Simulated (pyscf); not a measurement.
A first-order saddle from PySCF, ωB97X-D3(BJ)/def2-SVP:

```xyz
15

F      0.1029    -2.4011    -0.1746
Si     0.2050    -0.7715    -0.0293
Si    -1.4082     0.9109     1.1219
Si    -0.1488     0.0759    -2.1690
Si     2.1798    -0.1916     1.0486
H     -0.3981     2.0164     0.9863
H     -1.9896     1.0783     2.4803
H     -2.4575     1.0388     0.0782
H      0.7678    -0.5039    -3.1965
H     -1.5604    -0.1997    -2.5633
H      0.0635     1.5511    -2.0913
H      1.9719    -0.2366     2.5257
H      2.5063     1.2059     0.6403
H      3.3067    -1.0960     0.6783
F     -1.1923    -0.8939     1.3630
```
Charge 0, spin multiplicity 2.

Surface: doublet, charge 0. Lowest wavenumbers (cm⁻¹): 258i, 53, 71, 84, 95.

What reaction is this the transition state of?

F–Si(F)(SiH₃)–SiH₃ + SiH₃• <-> F–Si•(SiH₃)–SiH₃ + F–SiH₃, an atom transfer read from left to right: F–Si broken and F–Si formed. At ωB97M-D3(BJ)/def2-TZVP it lies +65.8 kJ/mol from the left side and +71.9 kJ/mol from the right (each side as separated species at their lowest minima found). On the reactant side the descent ends in a complex, 25.4 kJ/mol under the separated species and 75.2 kJ/mol under the saddle at ωB97X-D3(BJ)/def2-TZVP. At the saddle there is also a short Si–Si contact that neither side keeps. At ωB97X-D3(BJ)/def2-TZVP the barrier from the zero used here is 49.8 kJ/mol. This is the saddle that the search found; another between the same sides may lie lower. The angle at the transferred F is 86°: a side-on saddle, likely not the lowest.
